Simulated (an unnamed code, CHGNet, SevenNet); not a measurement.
**Enthalpy of formation of zinc-blende GaN (metastable phase) at several levels of theory**

No measured value is used here.

```csv
level (code),value (eV/atom)
CHGNet 0.3.0 (CHGNet),-0.596
SevenNet-l3i5 (SevenNet),-0.506
LDA (unnamed code),(withheld)
PBE (unnamed code),-0.438
PBEsol (unnamed code),(withheld)
PBE-D3(BJ) (unnamed code),-0.538
PBE-D4 (unnamed code),-0.598
rVV10 (unnamed code),-0.510
r²SCAN (unnamed code),-0.646
HSE06 (unnamed code),-0.551
PBE0 (unnamed code),(withheld)
```

Question: Fill in the missing entries.

Answer: 
- LDA (unnamed code), value (eV/atom): -0.764
- PBEsol (unnamed code), value (eV/atom): -0.581
- PBE0 (unnamed code), value (eV/atom): -0.566

CHGNet 0.3.0, SevenNet-l3i5: a reference is a gas molecule, outside the model's training data. CHGNet 0.3.0: the energies of CHGNet 0.3.0 hold corrections fitted to measured formation enthalpies. HSE06, PBE0: hybrids on metals are sensitive to the k mesh and can open a false gap. Values are static-lattice energies at 0 K against α-Ga and N₂ gas, at the level's own relaxed cell; HSE06 and PBE0 at the r²SCAN cell. A second code gives values lower by about 0.08 eV per N atom than the unnamed code's. The unnamed code's density-functional and Hartree–Fock values are scalar-relativistic unless marked +SOC, with PAW data made under PBE.

Machine-learned potentials (CHGNet 0.3.0, SevenNet-l3i5) are trained on DFT data, which may include these solids.
